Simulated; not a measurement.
## Molecular dynamics of CH5Al

The input (input.yaml):

```yaml
crystal:
  periodic: [false, false, false]
  atoms:
    - { symbol: Al, position_ang: [-0.8446, 0.5604, -0.4344] }
    - { symbol: H, position_ang: [-0.9467, -0.3504, 1.3441] }
    - { symbol: C, position_ang: [0.8567, -0.2717, -0.1046] }
    - { symbol: H, position_ang: [-0.046, -0.4725, 0.9457] }
    - { symbol: H, position_ang: [-1.9677, 1.3885, -1.1662] }
    - { symbol: H, position_ang: [1.1775, -1.1541, -0.669] }
    - { symbol: H, position_ang: [1.7709, 0.2999, 0.0844] }
magnetization:
  spin_polarized: true
basis:
  gaussian: { orbitals: cc-pVDZ }
hamiltonian:
  xc: b3lyp
  dispersion: d4
md:
  timestep: 0.5
  n_steps: 150
  ensemble: nve
  temperature: 300.0
  initial_velocities: maxwell_boltzmann
  seed: 451706
```

Launched with:

```bash
$ dft run input.yaml --threads 1 --pin off --max-ram 2048MiB --backend cpu --events-out ev --progress --plain --runs-dir out
```

It starts from a rough guess of a transition structure, not a stationary point.

Output, in part (step lines, the closing report, with atoms numbered from 0):

```
md step     0: t =     0.00 fs  T =   300.0 K  F+E_penalty+E_count = -7712.22659370 eV  E_kin = 0.193890 eV  conserved = -7712.03270371 eV  (28 SCF iters)
[... lines left out ...]
Total energy: -7714.03642497 eV, -283.4856098560 hartree
Atom 0 at    -0.849294     0.568152    -0.419235 Å, force    -2.207206    -0.301055     0.439096 eV/Å
Atom 1 at    -1.427715    -0.215875     0.901652 Å, force    -0.644339     0.321700    -0.264737 eV/Å
Atom 2 at     0.892380    -0.278966    -0.123149 Å, force     0.707272    -2.072156     0.682709 eV/Å
Atom 3 at     0.327881    -0.403188     0.890361 Å, force     1.995464    -0.179993    -0.932572 eV/Å
Atom 4 at    -2.270520     1.452526    -0.972901 Å, force     1.681054    -0.304001    -0.161981 eV/Å
Atom 5 at     1.153066    -1.403731    -0.455976 Å, force    -1.069232     2.204160     0.317129 eV/Å
Atom 6 at     1.905788     0.160747    -0.009033 Å, force    -0.463013     0.331345    -0.079645 eV/Å
Dipole moment:     0.327577     0.088603    -0.175442 e Å
```

The steps, from the saved trajectory:

```json
{"time (fs)": "0.0", "T (K)": "300", "potential energy less start (eV)": "0.000", "conserved less start (meV/atom)": "0.00"}
{"time (fs)": "2.5", "T (K)": "996", "potential energy less start (eV)": "-0.449", "conserved less start (meV/atom)": "0.12"}
{"time (fs)": "5.0", "T (K)": "2826", "potential energy less start (eV)": "-1.645", "conserved less start (meV/atom)": "-1.69"}
{"time (fs)": "7.5", "T (K)": "3287", "potential energy less start (eV)": "-1.932", "conserved less start (meV/atom)": "-0.29"}
{"time (fs)": "10.0", "T (K)": "4077", "potential energy less start (eV)": "-2.445", "conserved less start (meV/atom)": "-0.65"}
{"time (fs)": "12.5", "T (K)": "3659", "potential energy less start (eV)": "-2.172", "conserved less start (meV/atom)": "-0.10"}
{"time (fs)": "15.0", "T (K)": "4239", "potential energy less start (eV)": "-2.548", "conserved less start (meV/atom)": "-0.31"}
{"time (fs)": "17.5", "T (K)": "4444", "potential energy less start (eV)": "-2.694", "conserved less start (meV/atom)": "-2.22"}
{"time (fs)": "20.0", "T (K)": "3757", "potential energy less start (eV)": "-2.245", "conserved less start (meV/atom)": "-1.60"}
{"time (fs)": "22.5", "T (K)": "3282", "potential energy less start (eV)": "-1.930", "conserved less start (meV/atom)": "-0.40"}
{"time (fs)": "25.0", "T (K)": "2344", "potential energy less start (eV)": "-1.321", "conserved less start (meV/atom)": "-0.04"}
{"time (fs)": "27.5", "T (K)": "2988", "potential energy less start (eV)": "-1.744", "conserved less start (meV/atom)": "-0.91"}
{"time (fs)": "30.0", "T (K)": "1705", "potential energy less start (eV)": "-0.907", "conserved less start (meV/atom)": "0.22"}
{"time (fs)": "32.5", "T (K)": "1981", "potential energy less start (eV)": "-1.100", "conserved less start (meV/atom)": "-1.97"}
{"time (fs)": "35.0", "T (K)": "933", "potential energy less start (eV)": "-0.409", "conserved less start (meV/atom)": "-0.02"}
{"time (fs)": "37.5", "T (K)": "1149", "potential energy less start (eV)": "-0.549", "conserved less start (meV/atom)": "-0.13"}
{"time (fs)": "40.0", "T (K)": "2704", "potential energy less start (eV)": "-1.563", "conserved less start (meV/atom)": "-1.27"}
{"time (fs)": "42.5", "T (K)": "3024", "potential energy less start (eV)": "-1.757", "conserved less start (meV/atom)": "0.53"}
{"time (fs)": "45.0", "T (K)": "3846", "potential energy less start (eV)": "-2.299", "conserved less start (meV/atom)": "-1.04"}
{"time (fs)": "47.5", "T (K)": "2741", "potential energy less start (eV)": "-1.579", "conserved less start (meV/atom)": "-0.25"}
{"time (fs)": "50.0", "T (K)": "2803", "potential energy less start (eV)": "-1.618", "conserved less start (meV/atom)": "-0.02"}
{"time (fs)": "52.5", "T (K)": "3837", "potential energy less start (eV)": "-2.297", "conserved less start (meV/atom)": "-1.56"}
{"time (fs)": "55.0", "T (K)": "4622", "potential energy less start (eV)": "-2.805", "conserved less start (meV/atom)": "-1.74"}
{"time (fs)": "57.5", "T (K)": "4442", "potential energy less start (eV)": "-2.681", "conserved less start (meV/atom)": "-0.67"}
{"time (fs)": "60.0", "T (K)": "2885", "potential energy less start (eV)": "-1.672", "conserved less start (meV/atom)": "-0.20"}
{"time (fs)": "62.5", "T (K)": "2780", "potential energy less start (eV)": "-1.604", "conserved less start (meV/atom)": "-0.19"}
{"time (fs)": "65.0", "T (K)": "3247", "potential energy less start (eV)": "-1.916", "conserved less start (meV/atom)": "-1.65"}
{"time (fs)": "67.5", "T (K)": "1909", "potential energy less start (eV)": "-1.046", "conserved less start (meV/atom)": "-0.95"}
{"time (fs)": "70.0", "T (K)": "979", "potential energy less start (eV)": "-0.441", "conserved less start (meV/atom)": "-0.32"}
{"time (fs)": "72.5", "T (K)": "975", "potential energy less start (eV)": "-0.435", "conserved less start (meV/atom)": "0.17"}
{"time (fs)": "75.0", "T (K)": "3090", "potential energy less start (eV)": "-1.810", "conserved less start (meV/atom)": "-0.91"}
```

All steps were run. The conserved energy stayed within 2.4 meV per atom of its start (net change -0.91 meV per atom), so the integration is sound. The system heated up, since it started high on the potential surface and ran downhill. A run of 0.075 ps of so small a system gives no equilibrium averages. The orbitals stay closed-shell, which can raise the energy where a bond breaks towards radicals; this wasn't checked here.

The step under study would form H2–H4 and break Al1–H2, C3–H4. These pairs go: H2–H4 0.99 → 1.77 Å, Al1–H2 2.00 → 1.64 Å, C3–H4 1.40 → 1.17 Å. In the last frame they stand as before the step (other bonds may differ from the relaxed reactants and products). These pairs come and go: their bonding changes 12 times, last at 62 of 75 fs, so the outcome isn't settled. It ends as one piece, CH5Al. Pairs count as bonded within 1.25 times the sum of covalent radii (0.12 Å more for H–H).

Last frame:

```xyz
7
Properties=species:S:1:pos:R:3
Al -0.849 0.568 -0.419
H -1.428 -0.216 0.902
C 0.892 -0.279 -0.123
H 0.328 -0.403 0.890
H -2.271 1.452 -0.973
H 1.153 -1.404 -0.456
H 1.906 0.161 -0.009
```

Time of the run: 2.8 min on 1 CPU thread of a shared host.
